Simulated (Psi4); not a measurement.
# Si2H5Cl (SMILES [SiH3][SiH2]Cl) at HF/cc-pVDZ

What is the energy change on altering one bond length of Si2H5Cl at HF/cc-pVDZ? 

The results are computed with Psi4 1.11.

## 1. The structure to begin with

Si2H5Cl: 8 atoms, total charge 0, spin state singlet. As SMILES, `[SiH3][SiH2]Cl`. Geometry: relaxed at PBE0-D4/def2-TZVP.

Bond lengths: Si1–Si2 2.338 Å, Si2–Cl3 2.065 Å, Si1–H4 1.488 Å, Si1–H5 1.486 Å, Si1–H6 1.486 Å, Si2–H7 1.485 Å, Si2–H8 1.485 Å. Some angles: Si1–Si2–Cl3 108.7°, Si1–Si2–H7 111.9°, Si1–Si2–H8 111.8°, Cl3–Si2–H7 107.7°, Cl3–Si2–H8 107.7°, Si2–Si1–H4 109.6°, Si2–Si1–H5 109.6°, Si2–Si1–H6 109.6°, H7–Si2–H8 108.8°, H4–Si1–H5 109.3°.

## 2. Energy and forces at HF/cc-pVDZ

calc.in reads:

```
memory 2200 mb

molecule molecule1 {
  Si    -0.706500     0.881800    -0.390300
  Si     0.573400    -0.938800     0.325900
  Cl     2.431600    -0.252900     0.908000
  H     -2.053000     0.410100    -0.813000
  H     -0.034300     1.540700    -1.540000
  H     -0.854500     1.855700     0.722100
  H     -0.041800    -1.622800     1.491400
  H      0.777200    -1.930900    -0.759900
  symmetry c1
}

set {
  basis         cc-pVDZ
  puream        true
  e_convergence 1e-09
  d_convergence 1e-08
  scf_type      pk
}

energy_value, wavefunction = gradient('scf', return_wfn=True)
oeprop(wavefunction, 'LOWDIN_CHARGES', 'WIBERG_LOWDIN_INDICES', 'QUADRUPOLE', title='SCF')
print_variables()
```

The run is started by

```
psi4 calc.in calc.out -n 1
```

calc.out:

```text
[...]
  Running in c1 symmetry.
[...]
  Nuclear repulsion =  191.508261788930213
[...]
  Multiplicity = 1
[...]
  Nalpha       = 25
  Nbeta        = 25
[...]
    Number of basis functions: 79
[...]
   @RHF iter   1: -1040.27656808820666   -5.10498e-01   2.19398e-03 ADIIS/DIIS
[...]
   @RHF iter  10: -1040.31676903309381   -1.18234e-11   8.47796e-09 DIIS
[...]
    Orbital Energies [Eh]
    ---------------------
    Doubly Occupied:
       1A   -104.821955     2A    -68.824977     3A    -68.787656
       4A    -10.550971     5A     -8.018031     6A     -8.015463
       7A     -8.015461     8A     -6.172479     9A     -6.139376
      10A     -4.279232    11A     -4.277585    12A     -4.277452
      13A     -4.245118    14A     -4.245074    15A     -4.245067
      16A     -1.096800    17A     -0.764321    18A     -0.685805
      19A     -0.532221    20A     -0.530562    21A     -0.494931
      22A     -0.490245    23A     -0.486452    24A     -0.447446
      25A     -0.402600
[...]
  @RHF Final Energy: -1040.31676903309381
   => Energetics <=
    Nuclear Repulsion Energy =            191.5082617889302128
    One-Electron Energy =               -1821.9555023130192239
    Two-Electron Energy =                 590.1304714909952054
    Total Energy =                      -1040.3167690330938058
[...]
  -Total Gradient:
     Atom            X                  Y                   Z
    ------   -----------------  -----------------  -----------------
       1        0.003750713171    -0.005445422617     0.002119404967
       2        0.009380823650     0.010706445862     0.001951008700
       3       -0.012729054785    -0.004250562417    -0.004049243494
       4        0.000301178053     0.000129118057     0.000087387231
       5       -0.000067699262    -0.000166667817     0.000297145560
       6        0.000119968550    -0.000217501960    -0.000225869548
       7       -0.000528985518    -0.000327630423     0.000334517507
       8       -0.000226943863    -0.000427778693    -0.000514350924
[...]
 Multipole Moments:
 ------------------------------------------------------------------------------------
     Multipole            Electronic (a.u.)      Nuclear  (a.u.)        Total (a.u.)
 ------------------------------------------------------------------------------------
 L = 1.  Multiply by 2.5417464519 to convert [e a0] to [Debye]
 Dipole X            :          6.8096595           -7.4416977           -0.6320382
 Dipole Y            :         -0.9959054            0.8721677           -0.1237377
 Dipole Z            :          2.6180656           -2.8305720           -0.2125064
 Magnitude           :                                                    0.6781905
 L = 2.  Multiply by 1.3450342976 to convert [e a0^2] to [Debye ang]
 Quadrupole XX       :       -355.5602856          322.0795752          -33.4807104
 Quadrupole XY       :         97.0912406          -96.6016731            0.4895676
[...]
```

Wall time 30 s (1 thread of AMD EPYC 7R43 (Zen 3), shared host); peak memory 0.37 GiB.

## 3. The distorted shape: a single-point energy at HF/cc-pVDZ

input.inp reads:

```
memory 2.2 GB

molecule {
  0 1
  Si    -0.614201     0.984421    -0.565162
  Si     0.665699    -0.836179     0.151038
  Cl     2.523899    -0.150279     0.733138
  H     -1.960701     0.512721    -0.987862
  H      0.057999     1.643321    -1.714862
  H     -0.762201     1.958321     0.547238
  H     -0.041800    -1.622800     1.491400
  H      0.869499    -1.828279    -0.934762
  units angstrom
  symmetry c1
  no_reorient
  no_com
}

set basis cc-pVDZ
set reference rhf
set puream true
set e_convergence 1e-09
set d_convergence 1e-08
set scf_type pk

energy_value, wavefunction = energy("scf", return_wfn=True)
oeprop(wavefunction, "DIPOLE", "LOWDIN_CHARGES", "MAYER_INDICES")
```

The run is started by

```
psi4 -i input.inp -o input.out -n 1
```

input.out:

```text
[...]
  Running in c1 symmetry.
[...]
  Nuclear repulsion =  190.542387111426194
[...]
  Multiplicity = 1
[...]
  Nalpha       = 25
  Nbeta        = 25
[...]
    Number of basis functions: 79
[...]
   @RHF iter   1: -1040.26289294400613   -5.74916e-01   2.20082e-03 DIIS/ADIIS
[...]
   @RHF iter  10: -1040.30346942650954   -1.34150e-11   8.72739e-09 DIIS
[...]
    Orbital Energies [Eh]
    ---------------------
    Doubly Occupied:
       1A   -104.825485     2A    -68.840926     3A    -68.790975
       4A    -10.554413     5A     -8.021471     6A     -8.018882
       7A     -8.018871     8A     -6.184286     9A     -6.142552
      10A     -4.291267    11A     -4.289546    12A     -4.289023
      13A     -4.248299    14A     -4.248261    15A     -4.248226
      16A     -1.099632    17A     -0.762448    18A     -0.678124
      19A     -0.534026    20A     -0.516634    21A     -0.496642
      22A     -0.490721    23A     -0.488032    24A     -0.440078
      25A     -0.402182
[...]
  @RHF Final Energy: -1040.30346942650954
   => Energetics <=
    Nuclear Repulsion Energy =            190.5423871114261942
    One-Electron Energy =               -1819.8497058562720667
    Two-Electron Energy =                 589.0038493183362789
    Total Energy =                      -1040.3034694265095368
[...]
 Multipole Moments:
 ------------------------------------------------------------------------------------
     Multipole            Electronic (a.u.)      Nuclear  (a.u.)        Total (a.u.)
 ------------------------------------------------------------------------------------
 L = 1.  Multiply by 2.5417464519 to convert [e a0] to [Debye]
 Dipole X            :        -79.5466351           78.9717512           -0.5748839
 Dipole Y            :         -0.3784203            0.3475754           -0.0308449
 Dipole Z            :         -9.9034659            9.5747925           -0.3286734
 Magnitude           :                                                    0.6629247
[...]
```

It took 9.9 s on 1 thread of AMD EPYC 7R43 (Zen 3), shared host; peak memory 0.39 GiB.

## 4. Results

Level: HF/cc-pVDZ.

| quantity | value |
| --- | --- |
| first shape: total energy | -1040.31677 Eh |
| first shape: dipole moment | 1.72 D |
| first shape: HOMO energy | -10.96 eV |
| first shape: LUMO energy | 3.02 eV |
| first shape: HOMO–LUMO gap | 13.98 eV |
| first shape: largest force on an atom | 0.739 eV/Å |
| distorted shape: total energy | -1040.30347 Eh |
| distorted shape: dipole moment | 1.68 D |
| distorted shape: HOMO energy | -10.94 eV |
| distorted shape: LUMO energy | 2.97 eV |
| distorted shape: HOMO–LUMO gap | 13.92 eV |
| energy change with the Si2–H7 bond stretched from 1.485 to 1.708 Å | 0.362 eV |

**Reading.** With the Si2–H7 bond stretched from 1.485 to 1.708 Å the energy rises by 0.36 eV (8.3 kcal/mol). The first shape isn't relaxed at this level, so the change isn't measured from a minimum. The largest force (first shape) is 0.74 eV/Å: the shape isn't a stationary point for this species at this level.
